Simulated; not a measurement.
Job for the program: R-BHLYP/def2-TZVPPD on C2H6 (SMILES CC). Files ending in .json are basis or fitting sets from the Basis Set Exchange.

Input:
```yaml
crystal:
  periodic: [false, false, false]
  atoms:
    - {symbol: C, position_ang: [-0.60118678, -0.60830454, 3.35712935]}
    - {symbol: C, position_ang: [0.46612827, 0.48276923, 3.34864929]}
    - {symbol: H, position_ang: [-0.93885535, -0.83025184, 2.34396828]}
    - {symbol: H, position_ang: [-1.47170173, -0.30192604, 3.94078288]}
    - {symbol: H, position_ang: [-0.21844541, -1.53139926, 3.79773834]}
    - {symbol: H, position_ang: [1.34493097, 0.17453409, 2.77692765]}
    - {symbol: H, position_ang: [0.80454329, 0.72422433, 4.35839367]}
    - {symbol: H, position_ang: [0.08503690, 1.40434459, 2.90268610]}
basis:
  gaussian:
    orbitals: def2-TZVPPD.json
hamiltonian:
  xc: {name: BHLYP}
scf: {lower_state_search: off}
```

The log:

```
WARN dft: RAYON_NUM_THREADS=1 ignored (pool sized by the plan → 1); use --threads N
Functional definition: BHLYP
these checks for a lower state are left out or cut short: stability, starts, cluster_reference, orbital_swaps, neighbouring_geometries, increment
integrals: 0.05 GiB planned
812 factors; their error is unknown
mean field: 0.65 GiB planned
mean field evaluation 1: about -2166.9964 eV, gradient 4.4e1 eV
mean field evaluation 2: about -2168.0277 eV, gradient 3.8e1 eV
mean field evaluation 4: about -2171.5517 eV, gradient 3.0e-1 eV
mean field evaluation 8: about -2171.5390 eV, gradient 5.0e-3 eV
mean field -2171.53898057 eV, -79.8025856140 hartree, gradient 3.5e-6 eV, S^2 0.000000; 0 other end points of the search recorded, 0 dependent functions left out
reference -2171.53913350 eV, -79.8025912340 hartree; 9, 9 occupied and 167, 167 virtual orbitals, 812 factors
Total energy: -2171.53913350 eV, -79.8025912340 hartree
Checks for a lower state left out: stability, starts, cluster_reference, orbital_swaps, neighbouring_geometries, increment
```

The run converged.

Cost: roughly 1.6 core-seconds.
